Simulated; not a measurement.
# 1T (CdI2-type) SnS2: smallest direct gap on the k points sampled by level of theory

No measured value is used here.

```json
[
 {"level (code)": "LDA+SOC", "value (eV)": "1.70"},
 {"level (code)": "PBE+SOC", "value (eV)": "1.93"},
 {"level (code)": "PBEsol+SOC", "value (eV)": "1.84"},
 {"level (code)": "HSE06+SOC", "value (eV)": "2.74"},
 {"level (code)": "G0W0@PBEsol", "value (eV)": "2.67 ± 0.02"}
]
```

Computed values are for a static lattice. Levels without +SOC have no spin–orbit coupling; where heavier elements are present it shifts gaps, mostly down, and can invert bands.  A ± on a computed value is a rough bar: the spread of its extrapolation, a floor set from checks against published values, or a statistical error. G0W0@PBEsol: filled d or f shells below the valence bands can shift G0W0 gaps through exchange with them, which wasn't tested here. Values are at the measured cell (atoms relaxed with PBEsol). Cutoffs and k meshes differ between the levels. The program's density-functional and Hartree–Fock values are scalar-relativistic unless marked +SOC, with PAW data made under PBE.

The program is a first-principles code.
